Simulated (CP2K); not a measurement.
**LiH (SMILES [LiH]): a chain of runs**

Aim: a series of 8 runs (SVWN5/cc-pVDZ, USVWN5/cc-pVDZ) of HLi. The setting varied is the cutoff. 

The results are computed with CP2K 2026.2.

6 further runs of the same task are left out: 6 set aside as unsound or not needed.

## (1) The molecule

The species is LiH (2 atoms), meant as a singlet with charge 0. As SMILES, `[LiH]`. The bond length is the measured one.

Bond lengths: Li1–H2 1.596 Å.

## (2) Energy and forces at SVWN5/cc-pVDZ (run 1)

Input file molecule.xyz:

```xyz
2

Li     0.000000     0.000000     0.000000
H      0.000000     0.000000     1.595700
```

Input file run.inp:

```
&FORCE_EVAL
   METHOD Quickstep
   &DFT
      BASIS_SET_FILE_NAME ./cc_pvdz.basis
      POTENTIAL_FILE_NAME POTENTIAL
      CHARGE 0
      MULTIPLICITY 1
      # Quickstep
      &QS
         METHOD GAPW
         EPS_DEFAULT 1.0E-10
      &END QS
      # real-space grids
      &MGRID
         CUTOFF 200
         REL_CUTOFF 50
         NGRIDS 4
      &END MGRID
      # isolated system
      &POISSON
         PERIODIC NONE
         POISSON_SOLVER MULTIPOLE
      &END POISSON
      &SCF
         SCF_GUESS ATOMIC
         EPS_SCF 1.0E-06
         MAX_SCF 80
         ADDED_MOS 10
         &DIAGONALIZATION
            ALGORITHM STANDARD
         &END DIAGONALIZATION
         &MIXING
            METHOD PULAY_MIXING
            ALPHA 0.4
            NBUFFER 8
         &END MIXING
      &END SCF
      &XC
         &XC_FUNCTIONAL
            &LDA_X
            &END LDA_X
            &LDA_C_VWN
            &END LDA_C_VWN
         &END XC_FUNCTIONAL
      &END XC
      &PRINT
         &MOMENTS
            PERIODIC F
            REFERENCE COM
            MAX_MOMENT 1
         &END MOMENTS
         &MO ON
            ENERGIES T
            OCCUPATION_NUMBERS T
            NDIGITS 6
            &EACH
               QS_SCF 0
            &END EACH
            ADD_LAST NUMERIC
         &END MO
         &HIRSHFELD OFF
         &END HIRSHFELD
      &END PRINT
   &END DFT
   # structure
   &SUBSYS
      # box in angstrom
      &CELL
         ABC [angstrom] 9.4 9.4 11
         PERIODIC NONE
      &END CELL
      &TOPOLOGY
         COORD_FILE_NAME molecule.xyz
         COORD_FILE_FORMAT XYZ
         &CENTER_COORDINATES
         &END CENTER_COORDINATES
      &END TOPOLOGY
      &KIND Li
         BASIS_SET cc-pVDZ
         POTENTIAL ALL
      &END KIND
      &KIND H
         BASIS_SET cc-pVDZ
         POTENTIAL ALL
      &END KIND
   &END SUBSYS
   &PRINT
      &FORCES ON
      &END FORCES
   &END PRINT
&END FORCE_EVAL
&GLOBAL
   PROJECT run
   RUN_TYPE ENERGY_FORCE
   PRINT_LEVEL MEDIUM
&END GLOBAL
```

On the command line:

```console
$ OMP_NUM_THREADS=2 cp2k.psmp run.inp > run.out
```

What it wrote:

```text
CP2K| version string:                                       CP2K version 2026.2
[...]
 GLOBAL| Method name                                                        CP2K
[...]
 GLOBAL| Run type                                                   ENERGY_FORCE
[...]
 DFT| Spin restricted Kohn-Sham (RKS) calculation                            RKS
 DFT| Multiplicity                                                             1
[...]
 DFT| Charge                                                                   0
[...]
 FUNCTIONAL| LDA_X:
[...]
 FUNCTIONAL| LDA_C_VWN:
[...]
 QS| Method:                                                                GAPW
[...]
 QS| Density cutoff [a.u.]:                                                100.0
[...]
 QS| Relative density cutoff [a.u.]:                                        25.0
[...]
                             - Atoms:                                          2
[...]
                             - Spherical basis functions:                     19
[...]
 Number of electrons:                                                          4
[...]
     1 NoMix/Diag. 0.40E+00    0.3     0.85148334        -7.8182759494 -7.82E+00
[...]
    16 Pulay/Diag. 0.40E+00    0.5     0.00000079        -7.9131955820  1.90E-07
  *** SCF run converged in    16 steps ***
[...]
  Overlap energy of the core charge distribution:               0.00000000001547
  Self energy of the core charge distribution:                 -7.75760677378165
  Core Hamiltonian energy:                                      0.70035386968199
  Hartree energy:                                               2.88445883121623
  Exchange-correlation energy:                                 -0.93261332941017
[...]
 ENERGY| Total FORCE_EVAL ( QS ) energy [hartree]             -7.913195498998728
[...]
```

Wall time 9.9 s (2 threads of Intel Xeon at 2.70GHz, shared host); peak memory 0.58 GiB.

## (3) The doublet cation: energy and gradient at USVWN5/cc-pVDZ (run 2)

molecule.xyz is that of step 2.

Input file mol.inp:

```
&GLOBAL
  PROJECT_NAME mol
  RUN_TYPE ENERGY_FORCE
  PRINT_LEVEL MEDIUM
&END GLOBAL

&FORCE_EVAL
  METHOD QS
  &DFT
    BASIS_SET_FILE_NAME ./cc_pvdz.basis
    POTENTIAL_FILE_NAME POTENTIAL
    CHARGE 1
    MULTIPLICITY 2
    UKS T
    &QS
      METHOD GAPW
      EPS_DEFAULT 1.0E-10
    &END QS
    &MGRID
      CUTOFF 200
      REL_CUTOFF 50
      NGRIDS 4
    &END MGRID
    # isolated system
    &POISSON
      PERIODIC NONE
      POISSON_SOLVER MULTIPOLE
    &END POISSON
    # SCF settings
    &SCF
      SCF_GUESS ATOMIC
      EPS_SCF 1.0E-06
      MAX_SCF 50
      &OT
        MINIMIZER DIIS
        PRECONDITIONER FULL_ALL
      &END OT
      &OUTER_SCF
        EPS_SCF 1.0E-06
        MAX_SCF 8
      &END OUTER_SCF
    &END SCF
    &XC
      &XC_FUNCTIONAL
        &LDA_X
        &END LDA_X
        &LDA_C_VWN
        &END LDA_C_VWN
      &END XC_FUNCTIONAL
    &END XC
    # extra output
    &PRINT
      &MOMENTS
        PERIODIC F
        REFERENCE COM
        MAX_MOMENT 1
      &END MOMENTS
      &MO_CUBES
        NLUMO 5
        NHOMO -1
        WRITE_CUBE F
      &END MO_CUBES
      &HIRSHFELD OFF
      &END HIRSHFELD
    &END PRINT
  &END DFT
  # atoms, cell and kinds
  &SUBSYS
    # box in angstrom
    &CELL
      ABC 9.4 9.4 11
      PERIODIC NONE
    &END CELL
    &TOPOLOGY
      COORD_FILE_NAME molecule.xyz
      COORD_FILE_FORMAT XYZ
      &CENTER_COORDINATES
      &END CENTER_COORDINATES
    &END TOPOLOGY
    &KIND Li
      BASIS_SET cc-pVDZ
      POTENTIAL ALL
    &END KIND
    &KIND H
      BASIS_SET cc-pVDZ
      POTENTIAL ALL
    &END KIND
  &END SUBSYS
  &PRINT
    &FORCES ON
    &END FORCES
  &END PRINT
&END FORCE_EVAL
```

On the command line:

```console
$ OMP_NUM_THREADS=2 cp2k.psmp -i mol.inp > mol.out 2>&1
```

What it wrote:

```text
CP2K| version string:                                       CP2K version 2026.2
[...]
 GLOBAL| Method name                                                        CP2K
[...]
 GLOBAL| Run type                                                   ENERGY_FORCE
[...]
 DFT| Spin unrestricted (spin-polarized) Kohn-Sham calculation               UKS
 DFT| Multiplicity                                                             2
[...]
 DFT| Charge                                                                   1
[...]
 FUNCTIONAL| LDA_X:
[...]
 FUNCTIONAL| LDA_C_VWN:
[...]
 QS| Method:                                                                GAPW
[...]
 QS| Density cutoff [a.u.]:                                                100.0
[...]
 QS| Relative density cutoff [a.u.]:                                        25.0
[...]
                             - Atoms:                                          2
[...]
                             - Spherical basis functions:                     19
[...]
 Number of electrons:                                                          2
[...]
     1 OT DIIS     0.15E+00    0.5     0.51641303        -5.8788973296 -5.88E+00
[...]
    15 OT DIIS     0.15E+00    0.7     0.00000076        -7.6115715672 -1.30E-10
  *** SCF run converged in    15 steps ***
[...]
  Overlap energy of the core charge distribution:               0.00000000001547
  Self energy of the core charge distribution:                 -7.75760677378165
  Core Hamiltonian energy:                                      0.56513276980910
  Hartree energy:                                               3.13504795218509
  Exchange-correlation energy:                                 -0.73813563381166
[...]
 HOMO - LUMO gap [eV] :   47.598057
[...]
 ENERGY| Total FORCE_EVAL ( QS ) energy [hartree]             -7.611571567175329
[...]
```

Run time: 18 s. Hardware: 2 threads of Intel Xeon at 2.70GHz, shared host; peak memory 0.44 GiB.

Run 3 isn't shown in full; the table further down has it.

## (4) The doublet cation: energy and gradient at USVWN5/cc-pVDZ (run 4)

molecule.xyz is that of step 3.

Input file calc.inp:

```
&GLOBAL
    PROJECT_NAME calc
    RUN_TYPE ENERGY_FORCE
    PRINT_LEVEL MEDIUM
&END GLOBAL
&FORCE_EVAL
    METHOD Quickstep
    &DFT
        BASIS_SET_FILE_NAME ./cc_pvdz.basis
        POTENTIAL_FILE_NAME POTENTIAL
        CHARGE 1
        MULTIPLICITY 2
        UNRESTRICTED_KOHN_SHAM T
        # Quickstep
        &QS
            METHOD GAPW
            EPS_DEFAULT 1.0E-10
        &END QS
        # plane-wave cutoff in Ry
        &MGRID
            CUTOFF 280
            REL_CUTOFF 50
            NGRIDS 4
        &END MGRID
        # cluster boundary conditions
        &POISSON
            PERIODIC NONE
            POISSON_SOLVER MULTIPOLE
        &END POISSON
        &SCF
            SCF_GUESS ATOMIC
            EPS_SCF 1.0E-06
            MAX_SCF 50
            &OT
                MINIMIZER DIIS
                PRECONDITIONER FULL_ALL
            &END OT
            &OUTER_SCF
                EPS_SCF 1.0E-06
                MAX_SCF 8
            &END OUTER_SCF
        &END SCF
        # exchange and correlation
        &XC
            &XC_FUNCTIONAL
                &LDA_X
                &END LDA_X
                &LDA_C_VWN
                &END LDA_C_VWN
            &END XC_FUNCTIONAL
        &END XC
        &PRINT
            &MOMENTS
                PERIODIC F
                REFERENCE COM
                MAX_MOMENT 1
            &END MOMENTS
            &MO_CUBES
                NLUMO 5
                NHOMO -1
                WRITE_CUBE F
            &END MO_CUBES
            &HIRSHFELD OFF
            &END HIRSHFELD
        &END PRINT
    &END DFT
    # atoms, cell and kinds
    &SUBSYS
        &CELL
            ABC 9.4 9.4 11
            PERIODIC NONE
        &END CELL
        &TOPOLOGY
            COORD_FILE_NAME molecule.xyz
            COORD_FILE_FORMAT XYZ
            &CENTER_COORDINATES
            &END CENTER_COORDINATES
        &END TOPOLOGY
        &KIND Li
            BASIS_SET cc-pVDZ
            POTENTIAL ALL
        &END KIND
        &KIND H
            BASIS_SET cc-pVDZ
            POTENTIAL ALL
        &END KIND
    &END SUBSYS
    &PRINT
        &FORCES ON
        &END FORCES
    &END PRINT
&END FORCE_EVAL
```

On the command line:

```console
$ OMP_NUM_THREADS=2 cp2k.psmp -i calc.inp > calc.out 2>&1
```

What it wrote:

```text
CP2K| version string:                                       CP2K version 2026.2
[...]
 GLOBAL| Method name                                                        CP2K
[...]
 GLOBAL| Run type                                                   ENERGY_FORCE
[...]
 DFT| Spin unrestricted (spin-polarized) Kohn-Sham calculation               UKS
 DFT| Multiplicity                                                             2
[...]
 DFT| Charge                                                                   1
[...]
 FUNCTIONAL| LDA_X:
[...]
 FUNCTIONAL| LDA_C_VWN:
[...]
 QS| Method:                                                                GAPW
[...]
 QS| Density cutoff [a.u.]:                                                140.0
[...]
 QS| Relative density cutoff [a.u.]:                                        25.0
[...]
                             - Atoms:                                          2
[...]
                             - Spherical basis functions:                     19
[...]
 Number of electrons:                                                          2
[...]
     1 OT DIIS     0.15E+00    0.9     0.51640895        -5.8790236855 -5.88E+00
[...]
    15 OT DIIS     0.15E+00    1.1     0.00000076        -7.6116613159 -1.30E-10
  *** SCF run converged in    15 steps ***
[...]
  Overlap energy of the core charge distribution:               0.00000000001547
  Self energy of the core charge distribution:                 -7.75760677378165
  Core Hamiltonian energy:                                      0.56512978901956
  Hartree energy:                                               3.13496291343882
  Exchange-correlation energy:                                 -0.73813580267205
[...]
 HOMO - LUMO gap [eV] :   47.597116
[...]
 ENERGY| Total FORCE_EVAL ( QS ) energy [hartree]             -7.611661315942070
[...]
```

It took 27 s on 2 threads of Intel Xeon at 2.70GHz, shared host; peak memory 0.63 GiB.

Runs 5 to 7 aren't shown in full; the table further down has their settings and results.

## (5) The doublet cation: energy and gradient at USVWN5/cc-pVDZ (run 8)

molecule.xyz is that of step 4.

Input file molecule.inp:

```
&GLOBAL
    PROJECT molecule
    RUN_TYPE ENERGY_FORCE
    PRINT_LEVEL MEDIUM
&END GLOBAL

&FORCE_EVAL
    METHOD QS
    &DFT
        BASIS_SET_FILE_NAME ./cc_pvdz.basis
        POTENTIAL_FILE_NAME POTENTIAL
        CHARGE 1
        MULTIPLICITY 2
        SPIN_POLARIZED T
        # Quickstep
        &QS
            METHOD GAPW
            EPS_DEFAULT 1.0E-10
        &END QS
        &MGRID
            CUTOFF 550
            REL_CUTOFF 50
            NGRIDS 4
        &END MGRID
        &POISSON
            PERIODIC NONE
            POISSON_SOLVER MULTIPOLE
        &END POISSON
        &SCF
            SCF_GUESS ATOMIC
            EPS_SCF 1.0E-06
            MAX_SCF 50
            &OT ON
                MINIMIZER DIIS
                PRECONDITIONER FULL_ALL
            &END OT
            &OUTER_SCF
                EPS_SCF 1.0E-06
                MAX_SCF 8
            &END OUTER_SCF
        &END SCF
        &XC
            &XC_FUNCTIONAL
                &LDA_X
                &END LDA_X
                &LDA_C_VWN
                &END LDA_C_VWN
            &END XC_FUNCTIONAL
        &END XC
        # extra output
        &PRINT
            &MOMENTS
                PERIODIC F
                REFERENCE COM
                MAX_MOMENT 1
            &END MOMENTS
            &MO_CUBES
                NLUMO 5
                NHOMO -1
                WRITE_CUBE F
            &END MO_CUBES
            &HIRSHFELD OFF
            &END HIRSHFELD
        &END PRINT
    &END DFT
    &SUBSYS
        # box in angstrom
        &CELL
            ABC [angstrom] 9.4 9.4 11
            PERIODIC NONE
        &END CELL
        &TOPOLOGY
            COORD_FILE_NAME molecule.xyz
            COORD_FILE_FORMAT XYZ
            &CENTER_COORDINATES
            &END CENTER_COORDINATES
        &END TOPOLOGY
        &KIND Li
            BASIS_SET cc-pVDZ
            POTENTIAL ALL
        &END KIND
        &KIND H
            BASIS_SET cc-pVDZ
            POTENTIAL ALL
        &END KIND
    &END SUBSYS
    &PRINT
        &FORCES ON
        &END FORCES
    &END PRINT
&END FORCE_EVAL
```

On the command line:

```console
$ OMP_NUM_THREADS=2 cp2k.psmp -i molecule.inp -o molecule.out
```

What it wrote:

```text
CP2K| version string:                                       CP2K version 2026.2
[...]
 GLOBAL| Method name                                                        CP2K
[...]
 GLOBAL| Run type                                                   ENERGY_FORCE
[...]
 DFT| Spin unrestricted (spin-polarized) Kohn-Sham calculation               UKS
 DFT| Multiplicity                                                             2
[...]
 DFT| Charge                                                                   1
[...]
 FUNCTIONAL| LDA_X:
[...]
 FUNCTIONAL| LDA_C_VWN:
[...]
 QS| Method:                                                                GAPW
[...]
 QS| Density cutoff [a.u.]:                                                275.0
[...]
 QS| Relative density cutoff [a.u.]:                                        25.0
[...]
                             - Atoms:                                          2
[...]
                             - Spherical basis functions:                     19
[...]
 Number of electrons:                                                          2
[...]
     1 OT DIIS     0.15E+00    3.2     0.51640892        -5.8790244332 -5.88E+00
[...]
    15 OT DIIS     0.15E+00    3.7     0.00000076        -7.6116618438 -1.29E-10
  *** SCF run converged in    15 steps ***
[...]
  Overlap energy of the core charge distribution:               0.00000000001547
  Self energy of the core charge distribution:                 -7.75760677378165
  Core Hamiltonian energy:                                      0.56512977493018
  Hartree energy:                                               3.13496241122850
  Exchange-correlation energy:                                 -0.73813580434782
[...]
 HOMO - LUMO gap [eV] :   47.597172
[...]
 ENERGY| Total FORCE_EVAL ( QS ) energy [hartree]             -7.611661843762807
[...]
```

Wall time 76 s (2 threads of Intel Xeon at 2.70GHz, shared host); peak memory 1.3 GiB.

## (6) All runs side by side

```
run           level  cutoff  iteration cap  partner  energy (Eh)  HOMO energy (eV)  LUMO energy (eV)  largest force (eV/Å)  wall time
  1   SVWN5/cc-pVDZ     200             80     base    -7.913195             -4.36             -1.41                 0.137      9.9 s
  2  USVWN5/cc-pVDZ     200             50   cation    -7.611572            -15.78            -11.11                 1.606       18 s
  3   SVWN5/cc-pVDZ     280             80     base    -7.913285             -4.36             -1.41                 0.138       16 s
  4  USVWN5/cc-pVDZ     280             50   cation    -7.611661            -15.78            -11.11                 1.607       27 s
  5   SVWN5/cc-pVDZ     400             80     base    -7.913285             -4.36             -1.41                 0.138       33 s
  6  USVWN5/cc-pVDZ     400             50   cation    -7.611662            -15.78            -11.11                 1.607       44 s
  7   SVWN5/cc-pVDZ     550             80     base    -7.913285             -4.36             -1.41                 0.138       51 s
  8  USVWN5/cc-pVDZ     550             50   cation    -7.611662            -15.78            -11.11                 1.607       76 s
```

Convergence of the total energy of singlet LiH with the cutoff, against the last point:

```
cutoff  from the last (mEh)  wall time
200 Ry               +0.090      9.9 s
280 Ry               +0.001       16 s
400 Ry               -0.000       33 s
550 Ry               +0.000       51 s
```

Convergence of the largest force on an atom of singlet LiH with the cutoff, against the last point:

```
cutoff  from the last (eV/Å)  wall time
200 Ry              -0.00133      9.9 s
280 Ry              -0.00001       16 s
400 Ry              -0.00000       33 s
550 Ry              +0.00000       51 s
```

## (7) Outcome

| quantity | value |
| --- | --- |
| doublet cation, run 8: total energy | -7.61166 Eh |
| doublet cation, run 8: HOMO energy (highest over α and β) | -15.78 eV |
| doublet cation, run 8: LUMO energy (lowest over α and β) | -11.11 eV |
| doublet cation, run 8: ⟨S²⟩ | 0.750 |
| doublet cation, run 8: largest force on an atom | 1.607 eV/Å |
| vertical ionisation energy (to the doublet cation) (run 1, cutoff 200) | 8.208 eV |
| vertical ionisation energy (to the doublet cation) (run 3, cutoff 280) | 8.208 eV |
| vertical ionisation energy (to the doublet cation) (run 5, cutoff 400) | 8.208 eV |
| vertical ionisation energy (to the doublet cation) (run 7, cutoff 550) | 8.208 eV |

For the total energy of singlet LiH to stay within 0.01 mEh of the last point, 280 Ry is the first point of the series from which all later ones do (16 s against 51 s). For the largest force on an atom of singlet LiH to stay within 0.001 eV/Å of the last point, 280 Ry is the first point of the series from which all later ones do (16 s against 51 s). All runs together took 4.6 min, the longest 76 s.
